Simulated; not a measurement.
Born–Oppenheimer molecular dynamics of H$_{3}$OSSi (6 atoms, charge 0, multiplicity 2). It starts from a relaxed structure.

Method: UHF/def2-SVP.

```
ensemble        : NVT, Nosé–Hoover chain
time step       : 0.25 fs
steps asked     : 150
set temperature : 400 K
thermostat      : time constant 100 fs, chain length 5
seed            : 462779
```

Frames 1.25 fs apart, positions in Å, forces in eV/Å.

Velocities at 20.0 fs (Å/ps):

```
Si -1.92 3.85 -1.82
O 1.98 1.33 1.57
S 0.58 -3.32 0.84
H 10.79 -12.56 14.18
H 0.06 -28.56 -5.77
H -7.14 18.44 -9.10
```

```xyz
6
Properties=species:S:1:pos:R:3:forces:R:3 time_fs=20.0 energy_less_start_eV=0.056 T=295
Si -0.258 0.413 -0.295 0.09 -0.51 0.24
O 0.852 -0.789 0.043 0.28 -0.34 -0.04
S 1.030 -1.819 1.278 -0.11 0.12 -0.01
H -1.605 -0.069 0.122 0.12 0.22 -0.21
H -0.116 0.596 -1.756 -0.23 0.24 0.18
H 0.141 1.579 0.510 -0.16 0.27 -0.15
6
Properties=species:S:1:pos:R:3:forces:R:3 time_fs=21.2 energy_less_start_eV=0.067 T=274
Si -0.261 0.417 -0.298 0.29 -0.65 0.36
O 0.855 -0.788 0.045 0.25 -0.25 0.05
S 1.031 -1.824 1.279 -0.13 0.21 -0.10
H -1.591 -0.083 0.138 0.02 0.26 -0.21
H -0.117 0.562 -1.762 -0.26 0.32 0.17
H 0.131 1.604 0.497 -0.17 0.12 -0.26
6
Properties=species:S:1:pos:R:3:forces:R:3 time_fs=22.5 energy_less_start_eV=0.079 T=252
Si -0.263 0.422 -0.300 0.49 -0.75 0.45
O 0.858 -0.787 0.047 0.20 -0.14 0.12
S 1.031 -1.828 1.280 -0.15 0.28 -0.17
H -1.576 -0.093 0.151 -0.10 0.27 -0.19
H -0.123 0.533 -1.766 -0.27 0.37 0.13
H 0.118 1.630 0.481 -0.18 -0.03 -0.34
6
Properties=species:S:1:pos:R:3:forces:R:3 time_fs=23.8 energy_less_start_eV=0.089 T=233
Si -0.265 0.426 -0.301 0.65 -0.84 0.51
O 0.861 -0.786 0.049 0.15 -0.03 0.17
S 1.032 -1.831 1.281 -0.16 0.34 -0.23
H -1.563 -0.099 0.161 -0.22 0.26 -0.15
H -0.133 0.509 -1.767 -0.26 0.41 0.07
H 0.102 1.657 0.459 -0.16 -0.14 -0.37
6
Properties=species:S:1:pos:R:3:forces:R:3 time_fs=25.0 energy_less_start_eV=0.095 T=222
Si -0.266 0.429 -0.303 0.74 -0.95 0.52
O 0.864 -0.784 0.052 0.10 0.09 0.21
S 1.032 -1.835 1.282 -0.18 0.39 -0.28
H -1.553 -0.102 0.169 -0.32 0.23 -0.10
H -0.146 0.492 -1.768 -0.24 0.42 0.00
H 0.085 1.681 0.432 -0.11 -0.20 -0.35
6
Properties=species:S:1:pos:R:3:forces:R:3 time_fs=26.2 energy_less_start_eV=0.096 T=221
Si -0.268 0.432 -0.304 0.75 -1.07 0.48
O 0.867 -0.783 0.054 0.04 0.21 0.22
S 1.033 -1.839 1.283 -0.19 0.43 -0.31
H -1.548 -0.101 0.176 -0.35 0.21 -0.07
H -0.163 0.481 -1.768 -0.21 0.41 -0.05
H 0.066 1.702 0.399 -0.04 -0.19 -0.27
6
Properties=species:S:1:pos:R:3:forces:R:3 time_fs=27.5 energy_less_start_eV=0.093 T=227
Si -0.268 0.435 -0.305 0.66 -1.22 0.39
O 0.870 -0.782 0.057 -0.03 0.33 0.23
S 1.033 -1.842 1.283 -0.19 0.46 -0.34
H -1.548 -0.096 0.181 -0.32 0.20 -0.04
H -0.183 0.476 -1.769 -0.17 0.37 -0.09
H 0.046 1.721 0.363 0.05 -0.14 -0.15
6
Properties=species:S:1:pos:R:3:forces:R:3 time_fs=28.8 energy_less_start_eV=0.090 T=233
Si -0.269 0.436 -0.306 0.50 -1.36 0.27
O 0.874 -0.780 0.060 -0.10 0.44 0.21
S 1.033 -1.845 1.284 -0.19 0.47 -0.35
H -1.554 -0.089 0.186 -0.23 0.20 -0.03
H -0.206 0.476 -1.772 -0.12 0.30 -0.08
H 0.027 1.737 0.324 0.15 -0.06 -0.02
6
Properties=species:S:1:pos:R:3:forces:R:3 time_fs=30.0 energy_less_start_eV=0.090 T=234
Si -0.269 0.437 -0.306 0.31 -1.45 0.13
O 0.877 -0.778 0.063 -0.17 0.54 0.19
S 1.034 -1.848 1.284 -0.20 0.48 -0.36
H -1.562 -0.079 0.190 -0.10 0.19 -0.03
H -0.231 0.481 -1.775 -0.07 0.22 -0.04
H 0.010 1.753 0.285 0.23 0.01 0.11
6
Properties=species:S:1:pos:R:3:forces:R:3 time_fs=31.2 energy_less_start_eV=0.094 T=226
Si -0.269 0.438 -0.307 0.11 -1.44 0.00
O 0.880 -0.775 0.066 -0.24 0.62 0.17
S 1.034 -1.851 1.284 -0.20 0.49 -0.37
H -1.572 -0.065 0.194 0.04 0.18 -0.03
H -0.257 0.489 -1.780 -0.02 0.12 0.02
H -0.004 1.769 0.247 0.30 0.03 0.21
6
Properties=species:S:1:pos:R:3:forces:R:3 time_fs=32.5 energy_less_start_eV=0.102 T=212
Si -0.269 0.437 -0.308 -0.04 -1.32 -0.11
O 0.883 -0.772 0.070 -0.29 0.67 0.14
S 1.034 -1.853 1.284 -0.20 0.49 -0.37
H -1.581 -0.050 0.198 0.15 0.15 -0.02
H -0.283 0.499 -1.784 0.04 0.02 0.08
H -0.013 1.785 0.213 0.35 -0.02 0.28
6
Properties=species:S:1:pos:R:3:forces:R:3 time_fs=33.8 energy_less_start_eV=0.112 T=193
Si -0.269 0.436 -0.308 -0.15 -1.10 -0.19
O 0.885 -0.768 0.073 -0.33 0.69 0.12
S 1.033 -1.856 1.284 -0.20 0.50 -0.38
H -1.588 -0.031 0.201 0.21 0.11 0.01
H -0.308 0.509 -1.786 0.09 -0.07 0.12
H -0.017 1.801 0.182 0.37 -0.13 0.32
```

Of the whole run (38 fs, mean temperature of the second half 226 K): The conserved energy stayed within 0.01 meV per atom of its start (net change 0.0088 meV per atom), so the integration is sound. The mean temperature of the second half is 44 % below the set value. A run of 0.037 ps of so small a system gives no equilibrium averages.

The run took 2.9 min on 1 thread of Arm Neoverse V1 (shared host), peak memory 0.13 GiB.
